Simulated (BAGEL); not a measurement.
**C4H6S (2,3-dihydrothiophene) at 6 levels**

Aim: a comparison of 6 runs (HF/STO-3G, HF/3-21G, HF/pcseg-1, B3LYP/6-31G*, RI-MP2/cc-pVDZ) of C4H6S (2,3-dihydrothiophene). 

Program for the calculation: BAGEL 1.2.2.

3 further runs of the same task are left out: 2 that didn't finish, 1 set aside as unsound or not needed.

## Step 1: The molecule

C4H6S: 11 atoms, total charge 0, spin state singlet. SMILES: `C1=CSCC1`. The coordinates come from a PBE0-D4/def2-TZVP relaxation. This is one conformer, not always the lowest.

Bond lengths: C1–C2 1.329 Å, C2–S3 1.749 Å, S3–C4 1.823 Å, C1–C5 1.500 Å, C4–C5 1.528 Å, C1–H6 1.083 Å, C2–H7 1.082 Å, C4–H8 1.089 Å, C4–H9 1.092 Å, C5–H10 1.099 Å, C5–H11 1.093 Å. Some angles: C1–C2–S3 115.0°, C2–C1–C5 114.2°, C2–S3–C4 90.3°, S3–C4–C5 106.7°, C1–C5–C4 106.3°, C1–C2–H7 126.2°, S3–C2–H7 118.7°, C2–C1–H6 123.2°, C5–C1–H6 122.4°, S3–C4–H8 109.2°.

## Step 2: A single-point energy at HF/STO-3G (run 1)

job.json

```json
{ "bagel" : [

{
  "title" : "molecule",
  "basis" : "sto-3g",
  "df_basis" : "qzvpp-jkfit",
  "angstrom" : true,
  "geometry" : [
    { "atom" : "C", "xyz" : [    0.280500,    1.058200,   -0.374100 ] },
    { "atom" : "C", "xyz" : [    1.266700,    0.759000,    0.465700 ] },
    { "atom" : "S", "xyz" : [    1.220700,   -0.865500,    1.112000 ] },
    { "atom" : "C", "xyz" : [   -0.478300,   -1.076400,    0.485100 ] },
    { "atom" : "C", "xyz" : [   -0.649000,   -0.083500,   -0.663200 ] },
    { "atom" : "H", "xyz" : [    0.197200,    2.015800,   -0.873100 ] },
    { "atom" : "H", "xyz" : [    2.082600,    1.409500,    0.751800 ] },
    { "atom" : "H", "xyz" : [   -0.623300,   -2.113100,    0.183800 ] },
    { "atom" : "H", "xyz" : [   -1.164400,   -0.846900,    1.303500 ] },
    { "atom" : "H", "xyz" : [   -0.374400,   -0.543900,   -1.622300 ] },
    { "atom" : "H", "xyz" : [   -1.692700,    0.229900,   -0.748800 ] }
  ]
},
{
  "title" : "hf",
  "charge" : 0,
  "df" : false
},
{
  "title" : "print",
  "file" : "orbitals.molden",
  "orbitals" : true
}

]}
```

The run is started by

```
BAGEL_NUM_THREADS=1 BAGEL job.json > job.out
```

Log:

```text
* using 1 threads per process

  ===============================================================
  ===============================================================

  *** Geometry ***

  { "atom" : "C", "xyz" : [      0.530068,      1.999708,     -0.706947 ] },
  { "atom" : "C", "xyz" : [      2.393716,      1.434302,      0.880045 ] },
  { "atom" : "S", "xyz" : [      2.306789,     -1.635558,      2.101375 ] },
  { "atom" : "C", "xyz" : [     -0.903856,     -2.034101,      0.916706 ] },
  { "atom" : "C", "xyz" : [     -1.226432,     -0.157792,     -1.253266 ] },
  { "atom" : "H", "xyz" : [      0.372654,      3.809310,     -1.649920 ] },
  { "atom" : "H", "xyz" : [      3.935544,      2.663569,      1.420696 ] },
  { "atom" : "H", "xyz" : [     -1.177866,     -3.993180,      0.347332 ] },
  { "atom" : "H", "xyz" : [     -2.200397,     -1.600409,      2.463258 ] },
  { "atom" : "H", "xyz" : [     -0.707513,     -1.027822,     -3.065703 ] },
  { "atom" : "H", "xyz" : [     -3.198739,      0.434448,     -1.415027 ] },

  Number of auxiliary basis functions:      536

  Since a DF basis is specified, we compute 2- and 3-index integrals:
    o Being stored without compression. Storage requirement is 0.005 GB

  Number of basis functions:       35
  Number of electrons      :       46

    * METHOD: MOLECULE                             0.18

  *** RHF ***

  === Nuclear Repulsion ===
   218.1619957066

      * DIIS with orbital gradients will be used.

  === RHF iteration (sto-3g) ===
      0       -545.94464790          0.02355214           0.12
      1       -546.25223526          0.00625643           0.12
      2       -546.27469899          0.00190301           0.11
      3       -546.27643929          0.00055653           0.11
      4       -546.27661187          0.00017569           0.11
      5       -546.27663668          0.00004392           0.11
      6       -546.27663871          0.00001120           0.11
      7       -546.27663883          0.00000384           0.11
      8       -546.27663885          0.00000108           0.10
      9       -546.27663885          0.00000035           0.10
     10       -546.27663885          0.00000012           0.10
     11       -546.27663885          0.00000004           0.09
     12       -546.27663885          0.00000001           0.09
    * SCF iteration converged.

    * Permanent dipole moment:
           (    0.222469,    -0.069794,     0.145916) a.u.

    * METHOD: HF                                   1.48

    * METHOD: PRINT                                0.00

  ===============================================================
```

Run time: 1.9 s. Hardware: 1 thread of AMD EPYC 9R45 (Zen 5), shared host; peak memory 0.078 GiB.

## Step 3: A single-point energy at HF/3-21G (run 2)

job.json

```json
{ "bagel": [

{
  "title": "molecule",
  "basis": "3-21g",
  "df_basis": "qzvpp-jkfit",
  "angstrom": false,
  "geometry": [
    { "atom": "C", "xyz": [     0.53006818,     1.99970819,    -0.70694654 ] },
    { "atom": "C", "xyz": [     2.39371608,     1.43430213,     0.88004546 ] },
    { "atom": "S", "xyz": [     2.30678868,    -1.63555796,     2.10137545 ] },
    { "atom": "C", "xyz": [    -0.90385601,    -2.03410120,     0.91670614 ] },
    { "atom": "C", "xyz": [    -1.22643225,    -0.15779213,    -1.25326637 ] },
    { "atom": "H", "xyz": [     0.37265399,     3.80930992,    -1.64991988 ] },
    { "atom": "H", "xyz": [     3.93554363,     2.66356897,     1.42069610 ] },
    { "atom": "H", "xyz": [    -1.17786629,    -3.99318027,     0.34733166 ] },
    { "atom": "H", "xyz": [    -2.20039710,    -1.60040905,     2.46325800 ] },
    { "atom": "H", "xyz": [    -0.70751346,    -1.02782204,    -3.06570269 ] },
    { "atom": "H", "xyz": [    -3.19873941,     0.43444804,    -1.41502692 ] }
  ]
},

{
  "title": "hf",
  "df": false
},

{
  "title": "print",
  "file": "orbitals.molden",
  "orbitals": true
}

]}
```

The run is started by

```
BAGEL_NUM_THREADS=1 BAGEL job.json > job.out
```

Log:

```text
* using 1 threads per process

  ===============================================================
  ===============================================================

  *** Geometry ***

  { "atom" : "C", "xyz" : [      0.530068,      1.999708,     -0.706947 ] },
  { "atom" : "C", "xyz" : [      2.393716,      1.434302,      0.880045 ] },
  { "atom" : "S", "xyz" : [      2.306789,     -1.635558,      2.101375 ] },
  { "atom" : "C", "xyz" : [     -0.903856,     -2.034101,      0.916706 ] },
  { "atom" : "C", "xyz" : [     -1.226432,     -0.157792,     -1.253266 ] },
  { "atom" : "H", "xyz" : [      0.372654,      3.809310,     -1.649920 ] },
  { "atom" : "H", "xyz" : [      3.935544,      2.663569,      1.420696 ] },
  { "atom" : "H", "xyz" : [     -1.177866,     -3.993180,      0.347332 ] },
  { "atom" : "H", "xyz" : [     -2.200397,     -1.600409,      2.463258 ] },
  { "atom" : "H", "xyz" : [     -0.707513,     -1.027822,     -3.065703 ] },
  { "atom" : "H", "xyz" : [     -3.198739,      0.434448,     -1.415027 ] },

  Number of auxiliary basis functions:      536

  Since a DF basis is specified, we compute 2- and 3-index integrals:
    o Being stored without compression. Storage requirement is 0.016 GB

  Number of basis functions:       61
  Number of electrons      :       46

    * METHOD: MOLECULE                             0.18

  *** RHF ***

  === Nuclear Repulsion ===
   218.1619958019

      * DIIS with orbital gradients will be used.

  === RHF iteration (3-21g) ===
      0       -535.50934656          0.04910108           0.13
      1       -548.09473855          0.05563596           0.14
      2       -549.42800915          0.02098047           0.13
      3       -549.59169667          0.00927869           0.13
      4       -549.63381111          0.00140024           0.13
      5       -549.63537350          0.00028966           0.13
      6       -549.63543804          0.00010282           0.13
      7       -549.63544560          0.00003073           0.12
      8       -549.63544665          0.00000953           0.12
      9       -549.63544674          0.00000288           0.12
     10       -549.63544675          0.00000118           0.12
     11       -549.63544675          0.00000041           0.12
     12       -549.63544675          0.00000012           0.12
     13       -549.63544675          0.00000004           0.11
     14       -549.63544675          0.00000001           0.11
     15       -549.63544675          0.00000000           0.11
    * SCF iteration converged.

    * Permanent dipole moment:
           (    0.590079,    -0.335534,     0.449208) a.u.

    * METHOD: HF                                   2.05

    * METHOD: PRINT                                0.01

  ===============================================================
```

Wall time 2.5 s (1 thread of AMD EPYC 9R45 (Zen 5), shared host); peak memory 0.078 GiB.

Runs 3 to 5 aren't shown in full; the table further down has their settings and results.

## Step 4: The energy at RI-MP2/cc-pVDZ (density fitting with cc-pvtz-jkfit, cc-pvdz-ri for correlation) (run 6)

calc.json

```json
{ "bagel": [

{
  "title": "molecule",
  "basis": "cc-pvdz.json",
  "df_basis": "cc-pvtz-jkfit",
  "geometry": [
    { "atom": "C", "xyz": [     0.53006818,     1.99970819,    -0.70694654 ] },
    { "atom": "C", "xyz": [     2.39371608,     1.43430213,     0.88004546 ] },
    { "atom": "S", "xyz": [     2.30678868,    -1.63555796,     2.10137545 ] },
    { "atom": "C", "xyz": [    -0.90385601,    -2.03410120,     0.91670614 ] },
    { "atom": "C", "xyz": [    -1.22643225,    -0.15779213,    -1.25326637 ] },
    { "atom": "H", "xyz": [     0.37265399,     3.80930992,    -1.64991988 ] },
    { "atom": "H", "xyz": [     3.93554363,     2.66356897,     1.42069610 ] },
    { "atom": "H", "xyz": [    -1.17786629,    -3.99318027,     0.34733166 ] },
    { "atom": "H", "xyz": [    -2.20039710,    -1.60040905,     2.46325800 ] },
    { "atom": "H", "xyz": [    -0.70751346,    -1.02782204,    -3.06570269 ] },
    { "atom": "H", "xyz": [    -3.19873941,     0.43444804,    -1.41502692 ] }
  ]
},

{
  "title": "hf"
},

{
  "title": "mp2",
  "ncore": 9,
  "aux_basis": "cc-pvdz-ri"
}

]}
```

The basis set cc-pVDZ is read from a file made from the Basis Set Exchange's data (not shown).

The run is started by

```
BAGEL_NUM_THREADS=1 BAGEL calc.json > calc.out
```

Log:

```text
* using 1 threads per process

  ===============================================================
  ===============================================================

  *** Geometry ***

  { "atom" : "C", "xyz" : [      0.530068,      1.999708,     -0.706947 ] },
  { "atom" : "C", "xyz" : [      2.393716,      1.434302,      0.880045 ] },
  { "atom" : "S", "xyz" : [      2.306789,     -1.635558,      2.101375 ] },
[... 7 lines of this table left out ...]
  { "atom" : "H", "xyz" : [     -3.198739,      0.434448,     -1.415027 ] },

  Number of auxiliary basis functions:      617

  Since a DF basis is specified, we compute 2- and 3-index integrals:
    o Being stored without compression. Storage requirement is 0.053 GB

  Number of basis functions:      104
  Number of electrons      :       46

    * METHOD: MOLECULE                             0.36

  *** RHF ***

  === Nuclear Repulsion ===
   218.1619958019

      * DIIS with orbital gradients will be used.

  === RHF iteration (cc-pvdz.json) ===
      0       -552.32913213          0.01240926           0.10
      1       -552.44944907          0.00659279           0.10
      2       -552.47936979          0.00168680           0.10
[... 11 lines of this table left out ...]
     14       -552.48250903          0.00000001           0.10
    * SCF iteration converged.

    * Permanent dipole moment:
           (    0.506111,    -0.249274,     0.371703) a.u.

    * METHOD: HF                                   1.64

  *** RHF ***

  === Nuclear Repulsion ===
   218.1619958019

      * DIIS with orbital gradients will be used.

  === RHF iteration (cc-pvdz.json) ===
      0       -552.48250903          0.00000000           0.09
    * SCF iteration converged.

    * Permanent dipole moment:
           (    0.506111,    -0.249274,     0.371703) a.u.

  === DF-MP2 calculation ===

    * freezing 9 orbitals
  Number of auxiliary basis functions:      384

  Since a DF basis is specified, we compute 2- and 3-index integrals:
    o Being stored without compression. Storage requirement is 0.033 GB

  Number of basis functions:      104
  Number of electrons      :       46

    * 3-index integral transformation done
    * assembly done

      MP2 correlation energy:   -0.6745914476      0.20

      MP2 total energy:       -553.1571004762

    * METHOD: MP2                                  0.41

  ===============================================================
```

Run time: 2.6 s. Hardware: 1 thread of AMD EPYC 9R45 (Zen 5), shared host; peak memory 0.18 GiB.

## Step 5: Overview of the runs

```csv
run,level,integral approximation,Cartesian functions,energy (Eh),dipole moment (D),HOMO energy (eV),LUMO energy (eV),wall time
1,HF/STO-3G,none,no,-546.276639,0.70,-5.94,8.80,1.9 s
2,HF/3-21G,none,no,-549.635447,2.07,-8.25,4.72,2.5 s
3,HF/pcseg-1,none,no,-552.393909,1.82,-8.29,4.10,17 s
4,"B3LYP/6-31G* (density fitting with qzvpp-jkfit, spherical functions)",qzvpp-jkfit,no,-554.197383,1.66,-5.41,0.51,12 s
5,"B3LYP/6-31G* (density fitting with qzvpp-jkfit, Cartesian functions)",qzvpp-jkfit,yes,-554.203168,1.66,-5.41,0.51,13 s
6,"RI-MP2/cc-pVDZ (density fitting with cc-pvtz-jkfit, cc-pvdz-ri for correlation)",cc-pvtz-jkfit,no,-553.157100,–,–,–,2.6 s
```

## Step 6: Outcome

| quantity | value |
| --- | --- |
| run 6: total energy | -553.15710 Eh |
| run 6: correlation energy (9 core orbitals frozen) | -674.6 mEh |

What this shows: Over runs 1, 2, 3, 4, 5 the dipole moment (its size) runs from 0.70 D (HF/STO-3G) to 2.07 D (HF/3-21G). Over runs 1, 2, 3, 4, 5 the HOMO–LUMO gap runs from 5.92 eV (B3LYP/6-31G*) to 14.74 eV (HF/STO-3G). The two ends differ in method and basis. In run 1 the basis is minimal, so the values are rough. All runs together took 49 s, the longest 17 s.
